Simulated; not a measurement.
Spin states of AlH, started from a rough parent molecule geometry. Each multiplicity (1, 3) was relaxed separately, from its own PBE0/def2-TZVP geometry; that of the singlet:

```xyz
2

Al     0.4730     0.1331    -0.6718
H     -0.4730    -0.1331     0.6718
```

Charge 0. Energies are electronic, without zero-point terms. Runs at multiplicity 5 are not shown (unconverged, doubtful or too high), so this orders the listed states alone. The multiplicity alone is fixed; the spatial state is the one that the search reached.

Task: Give the order of the spin states from frozen-core CCSD(T)/def2-TZVP (unrestricted).

Result: Singlet < triplet. The singlet lies lowest; the triplet follows 42.9 kcal/mol above it.

```csv
state,ΔE (kcal/mol),<S²> of the reference,point group,bonding,Hessian
singlet,0.0,0.16,C∞v,same bonds,minimum
triplet,42.9,2.01,C∞v,same bonds,minimum
```

- singlet: Bonds (Å): Al1–H2 1.649.
- triplet: Distances (Å): Al1–H2 1.601.

singlet: <S²> of the reference determinant is 0.16 against 0.00 for a pure state.
singlet: The T1 diagnostic is 0.088, a warning sign for a single-reference method.
